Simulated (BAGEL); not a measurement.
# C3H4FN (SMILES FC1=CCN1): PBE0/6-31G(d) (density fitting with qzvpp-jkfit, spherical functions)

What is the energy change on altering one bond length of C3H4FN at PBE0/6-31G* (density fitting with qzvpp-jkfit, spherical functions)? 

Program for the calculation: BAGEL 1.2.2.

1 further run of the same task is left out (set aside as unsound or not needed). Runs told in other sessions of the task aren't counted.

## Step 1: Starting point

C3H4FN: 9 atoms, total charge 0, spin state singlet. As SMILES, `FC1=CCN1`. Geometry: relaxed at PBE0-D4/def2-TZVP.

Bond lengths: F1–C2 1.313 Å, C2–C3 1.333 Å, C3–C4 1.512 Å, C2–N5 1.396 Å, C4–N5 1.502 Å, C3–H6 1.076 Å, C4–H7 1.092 Å, C4–H8 1.091 Å, N5–H9 1.016 Å. Some angles: F1–C2–C3 136.4°, F1–C2–N5 123.2°, C3–C2–N5 100.2°, C2–C3–C4 86.7°, C3–C4–N5 88.0°, C2–N5–C4 84.8°, C2–C3–H6 137.0°, C4–C3–H6 135.5°, C3–C4–H7 115.8°, C3–C4–H8 116.7°.

## Step 2: A single-point energy at PBE0/6-31G(d) (density fitting with qzvpp-jkfit, spherical functions)

input.json

```json
{ "bagel": [

{
  "title": "molecule",
  "basis": "6-31gs.json",
  "df_basis": "qzvpp-jkfit",
  "angstrom": true,
  "geometry": [
    { "atom": "F", "xyz": [       1.074100,       1.340400,       1.583300 ] },
    { "atom": "C", "xyz": [       0.534800,       0.590000,       0.650300 ] },
    { "atom": "C", "xyz": [       0.975100,      -0.222700,      -0.310100 ] },
    { "atom": "C", "xyz": [      -0.478000,      -0.458100,      -0.654900 ] },
    { "atom": "N", "xyz": [      -0.837800,       0.551700,       0.397600 ] },
    { "atom": "H", "xyz": [       1.920400,      -0.469500,      -0.760200 ] },
    { "atom": "H", "xyz": [      -0.865700,      -1.453500,      -0.427700 ] },
    { "atom": "H", "xyz": [      -0.805100,      -0.135800,      -1.645100 ] },
    { "atom": "H", "xyz": [      -1.429100,       0.211100,       1.149900 ] }
  ]
},

{
  "title": "ks",
  "xc_func": "pbe0"
},

{
  "title": "print",
  "file": "orbitals.molden",
  "orbitals": true
}

]}
```

The basis set 6-31G* is read from a file made from the Basis Set Exchange's data (not shown).

On the command line:

```console
BAGEL_NUM_THREADS=1 BAGEL input.json > input.out
```

Output:

```text
* using 1 threads per process

  ===============================================================
  ===============================================================

  *** Geometry ***

  { "atom" : "F", "xyz" : [      2.029755,      2.532989,      2.992003 ] },
  { "atom" : "C", "xyz" : [      1.010626,      1.114938,      1.228889 ] },
  { "atom" : "C", "xyz" : [      1.842672,     -0.420842,     -0.586004 ] },
  { "atom" : "C", "xyz" : [     -0.903289,     -0.865684,     -1.237582 ] },
  { "atom" : "N", "xyz" : [     -1.583213,      1.042562,      0.751355 ] },
  { "atom" : "H", "xyz" : [      3.629030,     -0.887226,     -1.436570 ] },
  { "atom" : "H", "xyz" : [     -1.635936,     -2.746717,     -0.808236 ] },
  { "atom" : "H", "xyz" : [     -1.521419,     -0.256625,     -3.108788 ] },
  { "atom" : "H", "xyz" : [     -2.700608,      0.398921,      2.172996 ] },

  Number of auxiliary basis functions:      451

  Since a DF basis is specified, we compute 2- and 3-index integrals:
    o Being stored without compression. Storage requirement is 0.022 GB

  Number of basis functions:       78
  Number of electrons      :       38

    * METHOD: MOLECULE                             0.16

  *** Kohn-Sham DFT ***

    * Removing 17969 points whose weight is below 1.00e-10
    * Grid points: 116185

  === Nuclear Repulsion ===
   170.0031622901

       - DIIS with orbital gradients will be used.

  === KS iteration (pbe0 / 6-31gs.json) ===
      0       -233.98656309          0.15426519           0.21
      1       -193.69326123          0.19865648           0.21
      2       -209.98061108          0.21883347           0.21
      3       -255.10377348          0.14723245           0.21
      4       -268.79930509          0.07046764           0.20
      5       -269.98698112          0.04693337           0.20
      6       -270.84749881          0.01482098           0.20
      7       -270.93854269          0.00371379           0.21
      8       -270.94283434          0.00187348           0.21
      9       -270.94425298          0.00028928           0.21
     10       -270.94428204          0.00013009           0.21
     11       -270.94428870          0.00003405           0.21
     12       -270.94428905          0.00001420           0.21
     13       -270.94428913          0.00000290           0.21
     14       -270.94428914          0.00000121           0.21
     15       -270.94428914          0.00000065           0.21
     16       -270.94428914          0.00000011           0.21
     17       -270.94428914          0.00000004           0.21
     18       -270.94428914          0.00000002           0.21
     19       -270.94428914          0.00000001           0.21
    * SCF iteration converged.

    * Permanent dipole moment:
           (    0.278494,     0.623908,     0.061663) a.u.

    * METHOD: KS                                   4.56

    * METHOD: PRINT                                0.01

  ===============================================================
```

Run time: 5.1 s. Hardware: 1 thread of Arm Neoverse V2, shared host; peak memory 0.42 GiB.

## Step 3: The distorted shape

calc.json

```json
{ "bagel" : [

{
  "title" : "molecule",
  "basis" : "6-31gs.json",
  "df_basis" : "qzvpp-jkfit",
  "angstrom" : true,
  "geometry" : [
    { "atom" : "F", "xyz" : [      -0.060259,       1.636560,       2.123420 ] },
    { "atom" : "C", "xyz" : [      -0.599559,       0.886160,       1.190420 ] },
    { "atom" : "C", "xyz" : [      -0.159259,       0.073460,       0.230020 ] },
    { "atom" : "C", "xyz" : [      -1.612359,      -0.161940,      -0.114780 ] },
    { "atom" : "N", "xyz" : [      -1.972159,       0.847860,       0.937720 ] },
    { "atom" : "H", "xyz" : [       1.920400,      -0.469500,      -0.760200 ] },
    { "atom" : "H", "xyz" : [      -2.000059,      -1.157340,       0.112420 ] },
    { "atom" : "H", "xyz" : [      -1.939459,       0.160360,      -1.104980 ] },
    { "atom" : "H", "xyz" : [      -2.563459,       0.507260,       1.690020 ] }
  ]
},

{ "title" : "ks", "xc_func" : "pbe0" },

{ "title" : "print", "file" : "orbitals.molden", "orbitals" : true }

]}
```

The basis set 6-31G* is read from a file made from the Basis Set Exchange's data (not shown).

On the command line:

```console
BAGEL_NUM_THREADS=1 BAGEL calc.json > calc.out
```

Output:

```text
* using 1 threads per process

  ===============================================================
  ===============================================================

  *** Geometry ***

  { "atom" : "F", "xyz" : [     -0.113873,      3.092650,      4.012682 ] },
  { "atom" : "C", "xyz" : [     -1.133002,      1.674600,      2.249568 ] },
  { "atom" : "C", "xyz" : [     -0.300956,      0.138819,      0.434675 ] },
  { "atom" : "C", "xyz" : [     -3.046917,     -0.306022,     -0.216903 ] },
  { "atom" : "N", "xyz" : [     -3.726840,      1.602223,      1.772034 ] },
  { "atom" : "H", "xyz" : [      3.629030,     -0.887226,     -1.436570 ] },
  { "atom" : "H", "xyz" : [     -3.779564,     -2.187056,      0.212443 ] },
  { "atom" : "H", "xyz" : [     -3.665046,      0.303036,     -2.088110 ] },
  { "atom" : "H", "xyz" : [     -4.844235,      0.958582,      3.193675 ] },

  Number of auxiliary basis functions:      451

  Since a DF basis is specified, we compute 2- and 3-index integrals:
    o Being stored without compression. Storage requirement is 0.022 GB

  Number of basis functions:       78
  Number of electrons      :       38

    * METHOD: MOLECULE                             0.16

  *** Kohn-Sham DFT ***

    * Removing 16938 points whose weight is below 1.00e-10
    * Grid points: 117216

  === Nuclear Repulsion ===
   166.6037756824

       - DIIS with orbital gradients will be used.

  === KS iteration (pbe0 / 6-31gs.json) ===
      0       -234.38822065          0.15343979           0.21
      1       -193.87871204          0.20017578           0.21
      2       -210.87478310          0.21106032           0.21
      3       -258.09822823          0.12543565           0.21
      4       -268.61928921          0.06640044           0.21
      5       -269.56624585          0.04982551           0.21
      6       -270.63905753          0.01504808           0.21
      7       -270.56649710          0.01742351           0.21
      8       -270.72648635          0.00632001           0.21
      9       -270.74537088          0.00154225           0.21
     10       -270.74612648          0.00058800           0.21
     11       -270.74630782          0.00015836           0.21
     12       -270.74631567          0.00008227           0.20
     13       -270.74632013          0.00001638           0.20
     14       -270.74632019          0.00001832           0.21
     15       -270.74632032          0.00000538           0.21
     16       -270.74632034          0.00000273           0.21
     17       -270.74632035          0.00000125           0.21
     18       -270.74632035          0.00000161           0.21
     19       -270.74632035          0.00000046           0.21
     20       -270.74632035          0.00000017           0.21
     21       -270.74632035          0.00000021           0.21
     22       -270.74632035          0.00000006           0.21
     23       -270.74632035          0.00000001           0.21
     24       -270.74632035          0.00000002           0.21
     25       -270.74632035          0.00000001           0.21
     26       -270.74632035          0.00000000           0.21
    * SCF iteration converged.

    * Permanent dipole moment:
           (    0.777662,     0.453709,    -0.090837) a.u.

    * METHOD: KS                                   6.02

    * METHOD: PRINT                                0.01

  ===============================================================
```

Wall time 6.6 s (1 thread of Arm Neoverse V2, shared host); peak memory 0.42 GiB.

## Step 4: Outcome

At PBE0/6-31G* (density fitting with qzvpp-jkfit, spherical functions):

```
                                                         quantity          value
                                        first shape: total energy  -270.94429 Eh
                                       first shape: dipole moment         1.74 D
                                         first shape: HOMO energy       -6.19 eV
                                         first shape: LUMO energy        1.50 eV
                                       first shape: HOMO–LUMO gap        7.68 eV
                                    distorted shape: total energy  -270.74632 Eh
                                   distorted shape: dipole moment         2.30 D
                                     distorted shape: HOMO energy       -6.48 eV
                                     distorted shape: LUMO energy       -3.33 eV
                                   distorted shape: HOMO–LUMO gap        3.15 eV
energy change with the C3–H6 bond stretched from 1.076 to 2.367 Å       5.387 eV
```

In words: One bond (distorted shape) is far stretched, which a spin-restricted single reference describes badly; a broken-symmetry solution may lie lower. With the C3–H6 bond stretched from 1.076 to 2.367 Å the energy rises by 5.39 eV (520 kJ/mol). The first shape isn't relaxed at this level, so the change isn't measured from a minimum. A restricted reference can't describe the breaking bond well at this length.
